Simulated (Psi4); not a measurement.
# CH3FSi (SMILES F[C][SiH3]): UHF-D3M(BJ)/6-311++G(2d,2p) (density fitting), part 2 of 2

Psi4 1.11. Earlier steps stand in the parts before.

## Step 3: The doublet anion

File job.json:

```json
{
  "schema_name": "qcschema_input",
  "schema_version": 1,
  "molecule": {
    "schema_name": "qcschema_molecule",
    "schema_version": 2,
    "symbols": ["F", "C", "Si", "H", "H", "H"],
    "geometry": [0.42346873, -3.72740919, 2.24391749, 1.35459348, -2.00624664, 0.70394188, -0.17547997, 0.88495874, -0.49981366, -2.44967087, 0.26246406, -1.96641121, 1.764305, 2.03540511, -2.07627989, -0.91719747, 2.55082791, 1.59462649],
    "molecular_charge": -1,
    "molecular_multiplicity": 2
  },
  "driver": "gradient",
  "model": {
    "method": "hf-d3mbj2b",
    "basis": "6-311++G(2d,2p)"
  },
  "keywords": {
    "reference": "uhf"
  }
}
```

Launch:

```bash
$ psi4 --qcschema job.json -n 1 --memory 1600MB
```

stdout:

```text
Psi4 1.11 release

gradient() will perform analytic gradient computation.

   => Loading Basis Set <=

    Name: 6-311++G(2D,2P)
    Role: ORBITAL
    Keyword: BASIS

   => HF-D3M(BJ): Empirical Dispersion <=

        s6 =       1.000000
        s8 =       0.713190
        a1 =       0.079541
        a2 =       3.627854

         ---------------------------------------------------------
                                   SCF
                              UHF Reference
                        1 Threads,   1525 MiB Core
         ---------------------------------------------------------

  ==> Geometry <==

    Molecular point group: c1
    Full point group: C1

    Geometry (in Bohr), charge = -1, multiplicity = 2:

       Center              X                  Y                   Z               Mass
    ------------   -----------------  -----------------  -----------------  -----------------
         F            0.136755819975    -2.675054737447     1.685395741514    18.998403162730
         C            1.067880569975    -0.953892187447     0.145420131514    12.000000000000
         SI          -0.462192880025     1.937313192553    -1.058335408486    27.976926534650
         H           -2.736383780025     1.314818512553    -2.524932958486     1.007825032230
         H            1.477592089975     3.087759562553    -2.634801638486     1.007825032230
         H           -1.203910380025     3.603182362553     1.036104741514     1.007825032230

  Running in c1 symmetry.

  Rotational constants: A =      1.70313  B =      0.15740  C =      0.15149 [cm^-1]
  Rotational constants: A =  51058.43577  B =   4718.80668  C =   4541.60889 [MHz]
  Nuclear repulsion =   92.501436479673202

  Charge       = -1
  Multiplicity = 2
  Electrons    = 33
  Nalpha       = 17
  Nbeta        = 16

  ==> Algorithm <==

  SCF Algorithm Type is DF.
  DIIS enabled.
  MOM disabled.
  Fractional occupation disabled.
  Guess Type is SAD.
  Energy threshold   = 1.00e-08
  Density threshold  = 1.00e-08
  Integral threshold = 1.00e-12

  ==> Primary Basis <==

  Basis Set: 6-311++G(2D,2P)
    Blend: 6-311++G(2D,2P)
    Number of shells: 55
    Number of basis functions: 119
    Number of Cartesian functions: 125
    Spherical Harmonics?: true
    Max angular momentum: 2

   => Loading Basis Set <=

    Name: (6-311++G(2D,2P) AUX)
    Role: JKFIT
    Keyword: DF_BASIS_SCF

  ==> Integral Setup <==

  DFHelper Memory: AOs need 0.055 GiB; user supplied 1.118 GiB.
  SCF_SUBTYPE=INCORE selected. In-core MEM_DF algorithm will be used.
  Using in-core AOs.

  ==> MemDFJK: Density-Fitted J/K Matrices <==

    J tasked:                   Yes
    K tasked:                   Yes
    wK tasked:                   No
    Memory [MiB]:              1144
    Algorithm:                 Core
    Schwarz Cutoff:           1E-12
    Mask sparsity (%):       3.2342
    Fitting Condition:        1E-10

   => Auxiliary Basis Set <=

  Basis Set: (6-311++G(2D,2P) AUX)
    Blend: AUG-CC-PVTZ-JKFIT
    Number of shells: 144
    Number of basis functions: 492
    Number of Cartesian functions: 607
    Spherical Harmonics?: true
    Max angular momentum: 4

  Minimum eigenvalue in the overlap matrix is 2.7559192330E-04.
  Reciprocal condition number of the overlap matrix is 3.2569297485E-05.
    Using symmetric orthogonalization.

  ==> Pre-Iterations <==

  SCF Guess: Superposition of Atomic Densities via on-the-fly atomic UHF (no occupation information).

   -------------------------
    Irrep   Nso     Nmo
   -------------------------
     A        119     119
   -------------------------
    Total     119     119
   -------------------------

  ==> Iterations <==

                           Total Energy        Delta E     RMS |[F,P]|

   @DF-UHF iter SAD:  -427.15094082039889   -4.27151e+02   0.00000e+00
   @DF-UHF iter   1:  -427.85249487390371   -7.01554e-01   3.38040e-03 ADIIS/DIIS
   @DF-UHF iter   2:  -427.94485449813953   -9.23596e-02   1.65258e-03 ADIIS/DIIS
   @DF-UHF iter   3:  -427.96591775430909   -2.10633e-02   3.84218e-04 ADIIS/DIIS
   @DF-UHF iter   4:  -427.96852951478934   -2.61176e-03   1.37515e-04 ADIIS/DIIS
   @DF-UHF iter   5:  -427.96910462349848   -5.75109e-04   5.96777e-05 DIIS
   @DF-UHF iter   6:  -427.96928218770978   -1.77564e-04   3.68523e-05 DIIS
   @DF-UHF iter   7:  -427.96938200645081   -9.98187e-05   2.42289e-05 DIIS
   @DF-UHF iter   8:  -427.96944258836771   -6.05819e-05   1.70080e-05 DIIS
   @DF-UHF iter   9:  -427.96948552152924   -4.29332e-05   1.03088e-05 DIIS
   @DF-UHF iter  10:  -427.96950074204216   -1.52205e-05   5.72186e-06 DIIS
   @DF-UHF iter  11:  -427.96950488483088   -4.14279e-06   2.21737e-06 DIIS
   @DF-UHF iter  12:  -427.96950540182422   -5.16993e-07   7.89333e-07 DIIS
   @DF-UHF iter  13:  -427.96950546013551   -5.83113e-08   3.78446e-07 DIIS
   @DF-UHF iter  14:  -427.96950547247849   -1.23430e-08   2.14316e-07 DIIS
   @DF-UHF iter  15:  -427.96950547588921   -3.41072e-09   1.13842e-07 DIIS
   @DF-UHF iter  16:  -427.96950547700499   -1.11578e-09   4.70490e-08 DIIS
   @DF-UHF iter  17:  -427.96950547716892   -1.63936e-10   2.79001e-08 DIIS
   @DF-UHF iter  18:  -427.96950547723515   -6.62226e-11   2.20235e-08 DIIS
   @DF-UHF iter  19:  -427.96950547729671   -6.15614e-11   1.80907e-08 DIIS
   @DF-UHF iter  20:  -427.96950547738021   -8.35030e-11   1.20177e-08 DIIS
   @DF-UHF iter  21:  -427.96950547742568   -4.54747e-11   6.46624e-09 DIIS
  Energy and wave function converged.

  ==> Post-Iterations <==

   @Spin Contamination Metric:   3.569920810E-02
   @S^2 Expected:                7.500000000E-01
   @S^2 Observed:                7.856992081E-01
   @S   Expected:                5.000000000E-01
   @S   Observed:                5.000000000E-01

    Orbital Energies [Eh]
    ---------------------

    Alpha Occupied:

       1A    -68.572795     2A    -26.083344     3A    -11.032482
       4A     -5.920116     5A     -4.027439     6A     -4.027399
       7A     -4.025563     8A     -1.410361     9A     -0.673976
      10A     -0.540859    11A     -0.490470    12A     -0.473362
      13A     -0.375517    14A     -0.315741    15A     -0.312649
      16A     -0.094667    17A     -0.082304

    Alpha Virtual:

      18A      0.172167    19A      0.196564    20A      0.200522
      21A      0.201654    22A      0.219116    23A      0.222299
      24A      0.242124    25A      0.292141    26A      0.299411
      27A      0.315067    28A      0.359949    29A      0.377883
      30A      0.404597    31A      0.416883    32A      0.430459
      33A      0.511537    34A      0.524859    35A      0.528812
      36A      0.562306    37A      0.569714    38A      0.587762
      39A      0.665019    40A      0.669071    41A      0.701714
      42A      0.713492    43A      0.725094    44A      0.738700
      45A      0.837703    46A      0.865806    47A      0.930592
      48A      0.965613    49A      0.993957    50A      1.014101
      51A      1.018141    52A      1.087015    53A      1.101548
      54A      1.101854    55A      1.177215    56A      1.199628
      57A      1.243613    58A      1.276622    59A      1.345595
      60A      1.387336    61A      1.411177    62A      1.454841
      63A      1.501866    64A      1.576243    65A      1.656565
      66A      1.696518    67A      1.715710    68A      1.776006
      69A      1.798090    70A      1.825135    71A      1.832992
      72A      1.880438    73A      2.015824    74A      2.285198
      75A      2.288045    76A      2.297835    77A      2.297935
      78A      2.332950    79A      2.473510    80A      2.590907
      81A      2.601289    82A      2.833152    83A      3.043227
      84A      3.259410    85A      3.289933    86A      3.333273
      87A      3.460942    88A      3.490524    89A      3.566591
      90A      3.869764    91A      3.957149    92A      3.973897
      93A      4.017178    94A      4.206664    95A      4.333396
      96A      4.363815    97A      4.369929    98A      4.437032
      99A      4.440783   100A      4.479394   101A      4.606372
     102A      4.627540   103A      4.692243   104A      4.708386
     105A      6.466151   106A      7.166588   107A      7.193953
     108A      7.465197   109A      9.936698   110A      9.940357
     111A     10.126358   112A     10.183079   113A     10.545196
     114A     12.485311   115A     12.512667   116A     12.586582
     117A     25.118242   118A     69.025276   119A    144.290766

    Beta Occupied:

       1A    -68.573507     2A    -26.077993     3A    -11.010178
       4A     -5.921102     5A     -4.028127     6A     -4.027697
       7A     -4.026894     8A     -1.395078     9A     -0.621258
      10A     -0.535477    11A     -0.464612    12A     -0.435880
      13A     -0.332506    14A     -0.308226    15A     -0.301541
      16A     -0.025559

    Beta Virtual:

      17A      0.172586    18A      0.196819    19A      0.199885
      20A      0.201276    21A      0.217966    22A      0.219135
      23A      0.242491    24A      0.281922    25A      0.293839
      26A      0.314006    27A      0.350412    28A      0.362194
      29A      0.379826    30A      0.427650    31A      0.435827
      32A      0.471997    33A      0.513101    34A      0.525485
      35A      0.531343    36A      0.567643    37A      0.577149
      38A      0.595123    39A      0.678698    40A      0.691039
      41A      0.702612    42A      0.725957    43A      0.730880
      44A      0.744952    45A      0.855725    46A      0.875565
      47A      0.944038    48A      0.999670    49A      1.022018
      50A      1.022957    51A      1.058861    52A      1.089372
      53A      1.117215    54A      1.122429    55A      1.185940
      56A      1.232536    57A      1.257708    58A      1.297976
      59A      1.360108    60A      1.418821    61A      1.422364
      62A      1.457592    63A      1.506457    64A      1.592582
      65A      1.659819    66A      1.701160    67A      1.723582
      68A      1.778488    69A      1.798102    70A      1.830371
      71A      1.846825    72A      1.883240    73A      2.023947
      74A      2.286248    75A      2.289251    76A      2.298176
      77A      2.300767    78A      2.333558    79A      2.475975
      80A      2.599548    81A      2.609490    82A      2.852838
      83A      3.047671    84A      3.262570    85A      3.305832
      86A      3.344190    87A      3.495229    88A      3.517420
      89A      3.588013    90A      3.895652    91A      4.012837
      92A      4.016521    93A      4.071068    94A      4.229501
      95A      4.335038    96A      4.366834    97A      4.370715
      98A      4.438308    99A      4.443745   100A      4.481570
     101A      4.609791   102A      4.636587   103A      4.694999
     104A      4.710683   105A      6.465589   106A      7.183200
     107A      7.197510   108A      7.468084   109A      9.948398
     110A      9.951860   111A     10.136561   112A     10.184656
     113A     10.548444   114A     12.485212   115A     12.512291
     116A     12.585809   117A     25.134185   118A     69.028360
     119A    144.290142

    Final Occupation by Irrep:
              A
    DOCC [    16 ]
    SOCC [     1 ]
    NA   [    17 ]
    NB   [    16 ]

  @DF-UHF Final Energy:  -427.96950547742568

   => Energetics <=

    Nuclear Repulsion Energy =             92.5014364796732025
    One-Electron Energy =                -784.2566131765679529
    Two-Electron Energy =                 263.8559663550931873
    Total Energy =                       -427.9695054774256846

  UHF NO Occupations:
  HONO-2 :   15  A 1.9968904
  HONO-1 :   16  A 1.9862906
  HONO-0 :   17  A 1.0000000
  LUNO+0 :   18  A 0.0137094
  LUNO+1 :   19  A 0.0031096
  LUNO+2 :   20  A 0.0006958
  LUNO+3 :   21  A 0.0001695

Computation Completed

Properties will be evaluated at   0.000000,   0.000000,   0.000000 [a0]

Properties computed using the SCF density matrix

 Multipole Moments:

 ------------------------------------------------------------------------------------
     Multipole            Electronic (a.u.)      Nuclear  (a.u.)        Total (a.u.)
 ------------------------------------------------------------------------------------

 L = 1.  Multiply by 2.5417464519 to convert [e a0] to [Debye]
 Dipole X            :          0.1640862           -1.2953166           -1.1312304
 Dipole Y            :         -4.7202326            5.3292994            0.6090668
 Dipole Z            :          3.0072831           -2.8992431            0.1080400
 Magnitude           :                                                    1.2893088

 ------------------------------------------------------------------------------------

	total time  =          5 seconds =       0.08 minutes

         ------------------------------------------------------------
                                   SCF GRAD
         ------------------------------------------------------------

  ==> Geometry <==

    Molecular point group: c1
    Full point group: C1

    Geometry (in Bohr), charge = -1, multiplicity = 2:

       Center              X                  Y                   Z               Mass
    ------------   -----------------  -----------------  -----------------  -----------------
         F            0.136755819975    -2.675054737447     1.685395741514    18.998403162730
         C            1.067880569975    -0.953892187447     0.145420131514    12.000000000000
         SI          -0.462192880025     1.937313192553    -1.058335408486    27.976926534650
         H           -2.736383780025     1.314818512553    -2.524932958486     1.007825032230
         H            1.477592089975     3.087759562553    -2.634801638486     1.007825032230
         H           -1.203910380025     3.603182362553     1.036104741514     1.007825032230

  Nuclear repulsion =   92.501436479673202

  ==> Basis Set <==

  Basis Set: 6-311++G(2D,2P)
    Blend: 6-311++G(2D,2P)
    Number of shells: 55
    Number of basis functions: 119
    Number of Cartesian functions: 125
    Spherical Harmonics?: true
    Max angular momentum: 2

  ==> DFJKGrad: Density-Fitted SCF Gradients <==

    Gradient:                    1
    J tasked:                  Yes
    K tasked:                  Yes
    wK tasked:                  No
    Integrals threads:           1
    Memory [MiB]:             1144
    Schwarz Cutoff:          1E-12
    Fitting Condition:       1E-10

   => Auxiliary Basis Set <=

  Basis Set: (6-311++G(2D,2P) AUX)
    Blend: AUG-CC-PVTZ-JKFIT
    Number of shells: 144
    Number of basis functions: 492
    Number of Cartesian functions: 607
    Spherical Harmonics?: true
    Max angular momentum: 4

  -Total Gradient:
     Atom            X                  Y                   Z
    ------   -----------------  -----------------  -----------------
       1        0.035878353743     0.023254458553    -0.031175367970
       2       -0.045328927019    -0.041604782058     0.047461610358
       3       -0.008185103876     0.054293854054    -0.031807531034
       4        0.010605071317    -0.010193354952     0.010697805533
       5        0.001020643375    -0.008351859250     0.004944874469
       6        0.006009962461    -0.017398316356    -0.000121391356

	total time  =          1 seconds =       0.02 minutes

    Psi4 run time: 0:00:06.13
```

The result, in JSON:

```text
{
 "driver": "gradient",
 "model": {
  "method": "hf-d3mbj2b",
  "basis": "6-311++G(2d,2p)"
 },
 "success": true,
 "return_result": [0.03587835374288424, 0.02325445855276866, -0.031175367970227512, -0.04532892701890622, -0.04160478205751761, 0.04746161035773977, -0.008185103876068432, 0.054293854053644994, -0.031807531034453836, 0.010605071316658301, -0.010193354952180496, 0.010697805533052097, 0.0010206433753063532, -0.008351859250338075, 0.004944874469423864, 0.006009962460845414, -0.01739831635623574, -0.0001213913558179491],
 "properties": {
  "calcinfo_nbasis": 119,
  "calcinfo_nmo": 119,
  "calcinfo_nalpha": 17,
  "calcinfo_nbeta": 16,
  "calcinfo_natom": 6,
  "nuclear_repulsion_energy": 92.5014364796732,
  "return_energy": -427.9695054774257,
  "return_gradient": [0.03587835374288424, 0.02325445855276866, -0.031175367970227512, -0.04532892701890622, -0.04160478205751761, 0.04746161035773977, -0.008185103876068432, 0.054293854053644994, -0.031807531034453836, 0.010605071316658301, -0.010193354952180496, 0.010697805533052097, 0.0010206433753063532, -0.008351859250338075, 0.004944874469423864, 0.006009962460845414, -0.01739831635623574, -0.0001213913558179491],
  "scf_one_electron_energy": -784.256613176568,
  "scf_two_electron_energy": 263.8559663550932,
  "scf_dispersion_correction_energy": -0.07029513562414988,
  "scf_dipole_moment": [-1.1312304014651233, 0.6090667784159507, 0.10804000856855023],
  "scf_total_energy": -427.9695054774257,
  "scf_total_gradient": [0.03587835374288424, 0.02325445855276866, -0.031175367970227512, -0.04532892701890622, -0.04160478205751761, 0.04746161035773977, -0.008185103876068432, 0.054293854053644994, -0.031807531034453836, 0.010605071316658301, -0.010193354952180496, 0.010697805533052097, 0.0010206433753063532, -0.008351859250338075, 0.004944874469423864, 0.006009962460845414, -0.01739831635623574, -0.0001213913558179491],
  "scf_iterations": 21
 }
}
```

It took 8.1 s on 1 thread of Intel Xeon Platinum 8259CL at 2.50GHz (Skylake/Cascade Lake), shared host; peak memory 0.27 GiB.

## Step 4: What came out

This closing draws on all 2 parts.

At UHF-D3M(BJ)/6-311++G(2d,2p) (density fitting):

```
                                          quantity           value
                      triplet CH3FSi: total energy   -428.00301 Eh
                     triplet CH3FSi: dipole moment          1.46 D
triplet CH3FSi: HOMO energy (highest over α and β)       -10.64 eV
 triplet CH3FSi: LUMO energy (lowest over α and β)         1.21 eV
                 triplet CH3FSi: dispersion energy  -184.56 kJ/mol
                              triplet CH3FSi: ⟨S²⟩           2.017
          triplet CH3FSi: largest force on an atom      0.652 eV/Å
                       doublet anion: total energy   -427.96951 Eh
 doublet anion: HOMO energy (highest over α and β)        -0.70 eV
  doublet anion: LUMO energy (lowest over α and β)         4.68 eV
                  doublet anion: dispersion energy  -184.56 kJ/mol
                               doublet anion: ⟨S²⟩           0.786
           doublet anion: largest force on an atom      3.996 eV/Å
 vertical electron affinity (to the doublet anion)       -0.912 eV
```

What this shows: The anion lies 0.91 eV (21.0 kcal/mol) above the neutral: the electron isn't bound at this level, and such a value depends on the basis. Hartree–Fock misses the correlation that binds many anions. The largest force (triplet CH3FSi) is 0.65 eV/Å: the shape isn't a stationary point for this species at this level.
